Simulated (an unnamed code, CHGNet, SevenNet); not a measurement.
# Graphite-like carbon, six layers in the cell, two of the six contacts between layers AA-stacked, unlike AB-stacked graphite (within 0.1 Å of P6₃/mmc, No. 194, 12 atoms in the cell; start mp-606949): equilibrium volume per atom by level of theory

No measured value is used here.

| level (code) | value (Å³/atom) |
|---|---|
| LDA (unnamed code) | 8.82 |
| PBE (unnamed code) | 11.64 |
| PBEsol (unnamed code) | 9.83 |
| PBE-D3(BJ) (unnamed code) | 9.03 |
| PBE-D4 (unnamed code) | 8.90 |
| r²SCAN-D4 (unnamed code) | 8.96 |
| r²SCAN+rVV10 (unnamed code) | 8.88 |

At every level the cell stayed hexagonal, so the AA-stacked layers, whose atoms sit directly above each other, could not slide into the more stable AB stacking. They lie further apart than AB-stacked layers, so these volumes are not those of ordinary graphite. The unnamed code's density-functional and Hartree–Fock values are scalar-relativistic unless marked +SOC, with PAW data made under PBE.

A start named mp-… is a Materials Project structure, which need not be a measured phase.

The unnamed code is a program for electronic structure.
